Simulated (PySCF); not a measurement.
Molecule: `O(C)C`, C2H6O.

Geometry:
```json
{"atom": "C1", "x (Å)": "-0.212", "y (Å)": "-0.364", "z (Å)": "1.130"}
{"atom": "O2", "x (Å)": "0.797", "y (Å)": "-0.045", "z (Å)": "0.228"}
{"atom": "C3", "x (Å)": "0.314", "y (Å)": "0.358", "z (Å)": "-1.012"}
{"atom": "H4", "x (Å)": "-0.848", "y (Å)": "-1.199", "z (Å)": "0.770"}
{"atom": "H5", "x (Å)": "-0.879", "y (Å)": "0.499", "z (Å)": "1.335"}
{"atom": "H6", "x (Å)": "0.259", "y (Å)": "-0.669", "z (Å)": "2.075"}
{"atom": "H7", "x (Å)": "-0.288", "y (Å)": "-0.433", "z (Å)": "-1.504"}
{"atom": "H8", "x (Å)": "1.176", "y (Å)": "0.587", "z (Å)": "-1.655"}
{"atom": "H9", "x (Å)": "-0.319", "y (Å)": "1.266", "z (Å)": "-0.940"}
```

Geometry PBE0-D3(BJ)/def2-SVP throughout; GIAO in PySCF 2.14.0 with density-fitted response routines, gas phase, one conformer, non-relativistic; equivalent atoms averaged; functional PBE0.

(1) How do the shifts δ (against TMS, H2O at the same level) depend on the basis set? (ppm; last column core-seconds on shared hosts with different chips, so compare them loosely)

(2) Which nucleus moves most, in ppm?

(3) Taking the largest basis, pcSseg-2 (192 functions), as the yardstick, rank the others by their worst heavy-atom deviation.

Results:

(1) 
```tsv
basis set	functions	C1/C3	O2	H4/H5/H6/H7/H8/H9	core-s
STO-3G	21	49.8	-41.5	1.72	1.9
6-31G	39	57.4	-13.4	3.34	3.6
pcSseg-0	39	63.9	-12.0	3.40	1.3
6-31G*	54	57.0	-14.0	3.14	4.3
def2-SVP	72	56.9	1.2	2.98	5.1
cc-pVDZ	72	57.5	5.9	3.04	2.2
pcSseg-1	81	60.5	-0.6	3.16	8.4
6-311+G(2d,p)	117	59.3	-5.0	3.23	9
aug-cc-pVDZ	123	57.4	-4.2	3.32	3.8
def2-TZVP	129	60.4	-1.9	3.20	11
IGLO-III	165	61.6	-5.0	3.25	5.7
cc-pVTZ	174	60.1	1.4	3.17	6.3
pcSseg-2	192	62.4	-4.7	3.23	11
```

(2) O2 (ether oxygen): from -41.5 ppm with STO-3G to 5.9 ppm with cc-pVDZ. The smallest spread is 1.68 ppm, at H4/H5/H6/H7/H8/H9. Proton shifts span only some 12 ppm, so a few tenths of a ppm matter as much there as several ppm in carbon.

(3) IGLO-III 0.8 ppm (165 functions), def2-TZVP 2.8 ppm (129 functions), 6-311+G(2d,p) 3.1 ppm (117 functions), pcSseg-1 4.1 ppm (81 functions), aug-cc-pVDZ 5.0 ppm (123 functions), def2-SVP 5.9 ppm (72 functions), cc-pVTZ 6.1 ppm (174 functions), pcSseg-0 7.2 ppm (39 functions), 6-31G 8.6 ppm (39 functions), 6-31G* 9.3 ppm (54 functions), cc-pVDZ 10.6 ppm (72 functions), STO-3G 36.7 ppm (21 functions).

A small basis that lands close on one nucleus may do so by chance; judge by the trend and by all nuclei.

Hardware used for the timed runs behind this: one thread of Arm Neoverse N1 or Intel Xeon 6975P-C (where recorded). Some machines were shared with other jobs.
